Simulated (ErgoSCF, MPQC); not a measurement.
# A workflow on MgCl (SMILES [Mg][Cl])

We compute a series of 10 runs (UHF/cc-pVDZ, UHF/cc-pCVDZ, UHF/cc-pVTZ, UHF/cc-pCVTZ, UBLYP/6-311G**) of ClMg. 

Program for the calculation: MPQC 2.3.1, ErgoSCF 3.8.

16 further runs of the same task are left out: 1 that didn't finish, 15 set aside as unsound or not needed.

## Step 1: The molecule

MgCl: 2 atoms, total charge 0, spin state doublet. SMILES: `[Mg][Cl]`. Geometry: relaxed at PBE0-D4/def2-TZVP.

Bond lengths: Mg1–Cl2 2.210 Å.

## Step 2: A single-point energy at UHF/cc-pVDZ (run 1)

Input file job.in:

```
% ClMg
molecule<Molecule>: (
  symmetry = c1
  unit = angstrom
  { atoms geometry } = {
    Mg [ 0.955300 -0.365300 0.475300 ]
    Cl [ -0.925900 0.305200 -0.471200 ]
  }
)
basis<GaussianBasisSet>: (
  name = "cc-pVDZ"
  molecule = $:molecule
  basisdir = "."
  puream = yes
)
mpqc: (
  checkpoint = no
  savestate = no
  restart = no
  do_energy = yes
  do_gradient = no
  optimize = no
  mole<UHF>: (
    molecule = $:molecule
    basis = $:basis
    total_charge = 0
    multiplicity = 2
    memory = 1000000000
    print_evals = yes
    print_npa = yes
    maxiter = 70
    value_accuracy = 1e-08
    guess_wavefunction<UHF>: (
      molecule = $:molecule
      total_charge = 0
      multiplicity = 2
      memory = 1000000000
      value_accuracy = 1e-3
      basis<GaussianBasisSet>: (
        name = "3-21G"
        molecule = $:molecule
      )
    )
  )
)
```

The basis set cc-pVDZ is read from a file made from the Basis Set Exchange's data (not shown).

Started as:

```sh
$ mpqc job.in > job.out
```

Output:

```text
MPQC: Massively Parallel Quantum Chemistry
[...]
      USCF::init: total charge = 0
[...]
      iter     1 energy = -654.6017113056 delta = 3.61218e-01
[...]
  <S^2>      = 0.751005
  total scf energy = -659.1825515107
Value of the MolecularEnergy: -659.1825515107
[...]
      symmetry = c1
[...]
      nbasis = 36
[...]
    nalpha = 15
    nbeta = 14
[...]
```

It took 3.6 s on 1 thread of Arm Neoverse V2, shared host.

## Step 3: The energy at UHF/cc-pCVDZ (run 2)

Edit job.in of step 2 so:

```diff
@@ -10,3 +10,3 @@
 basis<GaussianBasisSet>: (
-  name = "cc-pVDZ"
+  name = "cc-pCVDZ"
   molecule = $:molecule
```

The basis set cc-pCVDZ is read from a file made from the Basis Set Exchange's data (not shown).

Started as:

```sh
$ mpqc job.in > job.out
```

Output:

```text
MPQC: Massively Parallel Quantum Chemistry
[...]
      USCF::init: total charge = 0
[...]
      iter     1 energy = -654.6017113056 delta = 3.61218e-01
[...]
  <S^2>      = 0.751004
  total scf energy = -659.1827724034
Value of the MolecularEnergy: -659.1827724034
[...]
      symmetry = c1
[...]
      nbasis = 54
[...]
    nalpha = 15
    nbeta = 14
[...]
```

Run time: 5.1 s. Hardware: 1 thread of Arm Neoverse V2, shared host.

Run 3 isn't shown in full; the table further down has it.

## Step 4: A single-point energy at UHF/cc-pCVTZ (run 4)

Edit job.in of step 3 so:

```diff
@@ -10,3 +10,3 @@
 basis<GaussianBasisSet>: (
-  name = "cc-pCVDZ"
+  name = "cc-pCVTZ"
   molecule = $:molecule
```

The basis set cc-pCVTZ is read from a file made from the Basis Set Exchange's data (not shown).

Started as:

```sh
$ mpqc job.in > job.out
```

Output:

```text
MPQC: Massively Parallel Quantum Chemistry
[...]
      USCF::init: total charge = 0
[...]
      iter     1 energy = -654.6017113056 delta = 3.61218e-01
[...]
  <S^2>      = 0.750941
  total scf energy = -659.2056158037
Value of the MolecularEnergy: -659.2056158037
[...]
      symmetry = c1
[...]
      nbasis = 118
[...]
    nalpha = 15
    nbeta = 14
[...]
```

Run time: 49 s. Hardware: 1 thread of Arm Neoverse V2, shared host; peak memory 0.5 GiB.

Runs 5 to 9 aren't shown in full; the table further down has their settings and results.

## Step 5: The singlet cation: the energy at UBLYP/6-311G(d,p) (run 10)

Input file input.ego:

```
set_nthreads("env")
molecule_inline
Mg 1.80525537 -0.69031695 0.89818683
Cl -1.74969742 0.57674441 -0.89043895
EOF
scf.max_number_of_iterations = 70
charge = 1
scf.output_mulliken_pop = 1
basis = "6-311G**"
scf.use_diagonalization = 1
tmpdir = "."
scf.force_unrestricted = 1
scf.convergence_threshold = 2e-07
run "BLYP"
```

The basis set 6-311G** is read from a file made from the Basis Set Exchange's data (not shown).

Started as:

```sh
$ ergo < input.ego
```

Output:

```text
[...]
INDF Weighted mixed functional:
[...]
INSC Energy   1 =       -402.52974360122
[...]
INDE E_LUMO =         -0.39366995038
[...]
INSC Energy  16 =       -660.05497623788  ( diff     -0.000000000196223 )
[...]
RESC CONVERGED after  16 iterations.
RESC FINAL ENERGY:       -660.05497623788
RESC FINAL <S2> =          0.00000000000
[...]
INSC SCF: dipole_moment_x [atomic units] =       3.06775808
INSC SCF: dipole_moment_y [atomic units] =      -1.14030009
INSC SCF: dipole_moment_z [atomic units] =       1.53339774
[...]
```

Run time: 3.9 s. Hardware: 1 thread of Arm Neoverse V2, shared host; peak memory 0.35 GiB.

## Step 6: All runs side by side

```
run           level  SCF convergence threshold  starting guess  partner  energy (Eh)   ⟨S²⟩  wall time
  1     UHF/cc-pVDZ                      1e-08           3-21G     base  -659.182552  0.751      3.6 s
  2    UHF/cc-pCVDZ                      1e-08           3-21G     base  -659.182772  0.751      5.1 s
  3     UHF/cc-pVTZ                      1e-08           3-21G     base  -659.204874  0.751       16 s
  4    UHF/cc-pCVTZ                      1e-08           3-21G     base  -659.205616  0.751       49 s
  5  UBLYP/6-311G**                      1e-05               –     base  -660.342376  0.750      4.5 s
  6  UBLYP/6-311G**                      1e-05               –   cation  -660.054976      –      3.6 s
  7  UBLYP/6-311G**                      1e-06               –     base  -660.342376  0.750        6 s
  8  UBLYP/6-311G**                      1e-06               –   cation  -660.054976      –      3.9 s
  9  UBLYP/6-311G**                      2e-07               –     base  -660.342376  0.750      6.3 s
 10  UBLYP/6-311G**                      2e-07               –   cation  -660.054976      –      3.9 s
```

Convergence of the total energy of doublet MgCl with the basis set, against the last point:

```
basis set  from the last (mEh)  wall time
  cc-pVDZ              +23.064      3.6 s
 cc-pCVDZ              +22.843      5.1 s
  cc-pVTZ               +0.742       16 s
 cc-pCVTZ               +0.000       49 s
```

## Step 7: Outcome

```
                                          quantity          value
              singlet cation, run 10: total energy  -660.05498 Eh
vertical ionisation energy (to the singlet cation)       7.821 eV
```

What this shows: For the total energy of doublet MgCl to stay within 10 mEh of the last point, cc-pVTZ is the first point of the series from which all later ones do (16 s against 49 s). For the total energy of doublet MgCl to stay within 2 mEh of the last point, cc-pVTZ is the first point of the series from which all later ones do (16 s against 49 s). All runs together took 1.7 min, the longest 49 s.
